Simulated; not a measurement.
Job for the program: R-PBE/def2-TZVPPD on NH3 (SMILES N). Files ending in .json are basis or fitting sets from the Basis Set Exchange.

Input:
```yaml
crystal:
  periodic: [false, false, false]
  atoms:
    - {symbol: N, position_ang: [-0.14805537, -0.12973528, 0.57902812]}
    - {symbol: H, position_ang: [0.76523983, -0.07982703, 0.14215747]}
    - {symbol: H, position_ang: [-0.58445209, -0.98922504, 0.26534908]}
    - {symbol: H, position_ang: [-0.70112087, 0.64117481, 0.22264222]}
basis:
  gaussian:
    orbitals: def2-TZVPPD.json
hamiltonian:
  xc: {name: PBE}
scf: {lower_state_search: off}
```

The log:

```
WARN dft: RAYON_NUM_THREADS=1 ignored (pool sized by the plan → 1); use --threads N
Functional definition: PBE
these checks for a lower state are left out or cut short: stability, starts, cluster_reference, orbital_swaps, neighbouring_geometries, increment
integrals: 0.01 GiB planned
356 factors; their error is unknown
mean field: 0.15 GiB planned
mean field evaluation 1: about -1529.6062 eV, gradient 6.7e1 eV
mean field evaluation 2: about -1502.4703 eV, gradient 1.1e2 eV
mean field evaluation 4: about -1537.7857 eV, gradient 1.9e0 eV
mean field evaluation 8: about -1537.7866 eV, gradient 2.6e-2 eV
mean field -1537.78655878 eV, -56.5126136861 hartree, gradient 7.0e-6 eV, S^2 0.000000; 0 other end points of the search recorded, 0 dependent functions left out
reference -1537.78658589 eV, -56.5126146824 hartree; 5, 5 occupied and 83, 83 virtual orbitals, 356 factors
Total energy: -1537.78658589 eV, -56.5126146824 hartree
Checks for a lower state left out: stability, starts, cluster_reference, orbital_swaps, neighbouring_geometries, increment
```

Self-consistency was reached.

Cost: about 0.3 core-seconds (a rough figure).
